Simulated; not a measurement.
**AlNH (doublet): trial inputs and their diagnosis at distance Al1–N2 = 4.669 Å**

1 input is run for AlNH (doublet) as typed; the log has to tell whether the result can be used and what must change.

Method: the settings change from run to run; program: unnamed code, Gaussian basis.

23 further runs of the same task are left out: 2 for a known fault of the program, 17 that didn't finish, 4 set aside as unsound or not needed.

### Step 1. The geometry

The geometry derives from a PBE0/def2-TZVP stationary point (not a proven minimum). One bond is set to the value named and the two fragments are kept rigid.

3 atoms, charge 0, spin multiplicity 2.

Atoms are counted from 1 here; the program's logs count them from 0.

Bond lengths: Al1–H3 1.580 Å.

### Step 2. Input 1

The input, in.yaml:

```yaml
crystal:
  periodic: [false, false, false]
  atoms:
    - {symbol: Al, position_ang: [0.000000, 0.000000, 1.029635]}
    - {symbol: N, position_ang: [0.000000, 0.000000, -3.639365]}
    - {symbol: H, position_ang: [0.000000, 0.000000, 2.609730]}
basis:
  gaussian: {orbitals: def2-mTZVP}
magnetization: {spin_polarized: true, initial_magnetization: 1}
correlation: {method: ccsd, electrons: valence}
symmetry: c1
```

Started as:

```console
$ dft run in.yaml --threads 1 --pin off --events-out ev --progress --plain --max-ram 2393MiB
```

What it wrote:

```text
Error: YAML parse error: error: line 11 column 1: unknown field `symmetry`, expected one of crystal, accuracy, basis, kpoints, hamiltonian, magnetization, projection, total_charge, correlation, batch, efield, external_charges, scf, relax, neb, saddle, md, ramp, phonons, dielectric, real_time, elastic, magnetic_configurations, gw, evaluate, workflow, output, checkpoint, execution
  --> <input>:11:1
   |
 9 | magnetization: {spin_polarized: true, initial_magnetization: 1}
10 | correlation: {method: ccsd, electrons: valence}
11 | symmetry: c1
   | ^ unknown field `symmetry`, expected one of crystal, accuracy, basis, kpoints, hamiltonian, magnetization, projection, total_charge, correlation, batch, efield, external_charges, scf, relax, neb, saddle, md, ramp, phonons, dielectric, real_time, elastic, magnetic_configurations, gw, evaluate, workflow, output, checkpoint, execution
```

It took 0.03 s on 1 thread of Arm Neoverse V1, shared host.

**Diagnosis.** The run was refused. The input holds a key that the program doesn't read here. Cure: remove it or spell it as the reference does.

### Step 3. How the runs ended

| input | level | ended | cause | time |
| --- | --- | --- | --- | --- |
| 1 | CCSD on UHF/def2-mTZVP | refused | the input holds a key that the program doesn't read here | 0.03 s |

1 refused.
